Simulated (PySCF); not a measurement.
# [NH2]− (SMILES [NH2-]): NEVPT2(8,6)/6-31G

Aim: the energy change on altering one bond length of [NH2]− at NEVPT2(8,6)/6-31G, from 2 runs. Input form: a Python script.

Program for the calculation: PySCF 2.14.0.

13 further runs of the same task are left out: 2 that didn't finish, 11 set aside as unsound or not needed.

### 1 The structure to begin with

The species is [NH2]− (3 atoms), meant as a singlet with charge -1. SMILES: `[NH2-]`. Geometry: relaxed at PBE0-D4/def2-TZVPD.

Bond lengths: N1–H2 1.027 Å, N1–H3 1.027 Å. Angles: H2–N1–H3 101.8°.

### 2 A single-point energy at NEVPT2(8,6)/6-31G

Input file input.py:

```python
import numpy
from pyscf import gto, scf, mp, mcscf, mrpt

molecule = gto.Mole()
molecule.atom = [
    ('N', (0.342200, -0.203000, 0.168700)),
    ('H', (0.125500, 0.801200, 0.156000)),
    ('H', (-0.467700, -0.598200, -0.324700)),
]
molecule.basis = '6-31g'
molecule.verbose = 4
molecule.charge = -1
molecule.spin = 0
molecule.max_memory = 1860
molecule.build()

calc0 = scf.RHF(molecule)
calc0.conv_tol = 1e-10
calc0.kernel()
if not calc0.converged:
    calc0 = calc0.newton().run(calc0.mo_coeff, calc0.mo_occ)

pt = mp.MP2(scf.addons.convert_to_uhf(calc0)).run()
noons, natorbs = mcscf.addons.make_natural_orbitals(pt)
print('natural occupations', numpy.round(noons[:40], 4))
cas = mcscf.CASSCF(calc0, 6, 8)
cas.fix_spin_(ss=0.0)
cas.natorb = True
cas.kernel(natorbs)
e_pt2 = mrpt.NEVPT(cas).kernel()
e_final = cas.e_tot + e_pt2
print('E = %.10f Eh' % e_final)
```

On the command line:

```bash
$ OMP_NUM_THREADS=1 python input.py
```

The log of the run:

```text
PySCF version 2.14.0

[INPUT] num. atoms = 3
[INPUT] num. electrons = 10
[INPUT] charge = -1
[INPUT] spin (= nelec alpha-beta = 2S) = 0
[INPUT] symmetry False subgroup None
[INPUT] Mole.unit = angstrom
[INPUT] Symbol           X                Y                Z      unit          X                Y                Z       unit  Magmom
[INPUT]  1 N      0.342200000000  -0.203000000000   0.168700000000 AA    0.646664279826  -0.383614403287   0.318796797214 Bohr   0.0
[INPUT]  2 H      0.125500000000   0.801200000000   0.156000000000 AA    0.237160628633   1.514048571002   0.294797275432 Bohr   0.0
[INPUT]  3 H     -0.467700000000  -0.598200000000  -0.324700000000 AA   -0.883824908459  -1.130434167715  -0.613594072646 Bohr   0.0

nuclear repulsion = 7.54285241955884
number of shells = 9
number of NR pGTOs = 30
number of NR cGTOs = 13
basis = 6-31g
ecp = {}

[... 35 lines left out ...]
converged SCF energy = -55.4556505007913
[... 33 lines left out ...]
sorting_mo_energy = False
[... 24 lines left out ...]
1-step CASSCF converged in   5 macro ( 51 JK  14 micro) steps
[... 2 lines left out ...]
Natural orbital (expansion on meta-Lowdin AOs) in CAS space
[... 30 lines left out ...]
CASSCF energy = -55.5022251527004
[... 6 lines left out ...]
Natural orbital (expansion on meta-Lowdin AOs) in CAS space
[... 38 lines left out ...]
Nevpt2 Energy = -0.067618345613228
E = -55.5698434983 Eh
```

Wall time 1.4 s (1 thread of Arm Neoverse V1, shared host); peak memory 0.12 GiB.

### 3 The distorted shape at the same level

Input file input.xyz:

```xyz
3
H2N
N      1.799989     0.508345     1.056801
H      1.583289     1.512545     1.044101
H     -0.467700    -0.598200    -0.324700
```

Input file run.py:

```python
import numpy
from pyscf import gto, scf, mp, mcscf, mrpt

mol = gto.M(
    atom='input.xyz',
    charge=-1,
    basis='6-31g',
    verbose=3,
    max_memory=1860,
)

hf = scf.RHF(mol)
hf.conv_tol = 1e-10
hf.kernel()
if not hf.converged:
    hf = hf.newton().run(hf.mo_coeff, hf.mo_occ)

pt = mp.MP2(scf.addons.convert_to_uhf(hf)).run()
noons, natorbs = mcscf.addons.make_natural_orbitals(pt)
print('natural occupations', numpy.round(noons[:40], 4))
cas = mcscf.CASSCF(hf, 6, 8)
cas.fix_spin_(ss=0.0)
cas.natorb = True
cas.kernel(natorbs)
e_pt2 = mrpt.NEVPT(cas).kernel()
e_final = cas.e_tot + e_pt2
print('E(%s) = %.9f' % ('NEVPT2', e_final))
```

On the command line:

```bash
$ OMP_NUM_THREADS=1 python run.py
```

The log of the run:

```text
converged SCF energy = -55.2897270308369
E(UMP2) = -55.3933537958687  E_corr = -0.103626765031849
E(SCS-UMP2) = -55.399058107663  E_corr = -0.109331076826137
natural occupations [1.9999e+00 1.9845e+00 1.9814e+00 1.9748e+00 1.9422e+00 6.2400e-02
 2.1200e-02 1.6200e-02 8.8000e-03 4.2000e-03 2.6000e-03 1.1000e-03
 7.0000e-04]
CASSCF energy = -55.3763194176962
CASCI E = -55.3763194176962  E(CI) = -14.3184395213213  S^2 = 0.0000000
Sr    (-1)',   E = -0.02424633128583
Si    (+1)',   E = -0.00001318064549
Sijrs (0)  ,   E = -0.00020677839468
Sijr  (+1) ,   E = -0.00007924205919
Srsi  (-1) ,   E = -0.00039377504126
Srs   (-2) ,   E = -0.03569484383010
Sij   (+2) ,   E = -0.00003203600457
Sir   (0)' ,   E = -0.00029157577994
Nevpt2 Energy = -0.060957763041047
E(NEVPT2) = -55.437277181
```

Run time: 1.3 s. Hardware: 1 thread of Arm Neoverse V1, shared host; peak memory 0.12 GiB.

### 4 Outcome

Level: NEVPT2(8,6)/6-31G.

| quantity | value |
| --- | --- |
| first shape: total energy | -55.56984 Eh |
| first shape: HOMO energy (Hartree–Fock orbitals) | -0.01 eV |
| first shape: LUMO energy (Hartree–Fock orbitals) | 14.14 eV |
| first shape: HOMO–LUMO gap (to an unbound level, set by the basis) | 14.15 eV |
| distorted shape: total energy | -55.43728 Eh |
| distorted shape: HOMO energy (Hartree–Fock orbitals) | -0.10 eV |
| distorted shape: LUMO energy (Hartree–Fock orbitals) | 7.38 eV |
| distorted shape: HOMO–LUMO gap (to an unbound level, set by the basis) | 7.48 eV |
| energy change with the N1–H3 bond stretched from 1.027 to 2.877 Å | 3.607 eV |

In words: With the N1–H3 bond stretched from 1.027 to 2.877 Å the energy rises by 3.61 eV (348 kJ/mol). The first shape isn't relaxed at this level, so the change isn't measured from a minimum. Mulliken charges (distorted shape) of the mean-field density run from -0.75 on H3 to +0.21 on H2; they depend strongly on the basis.
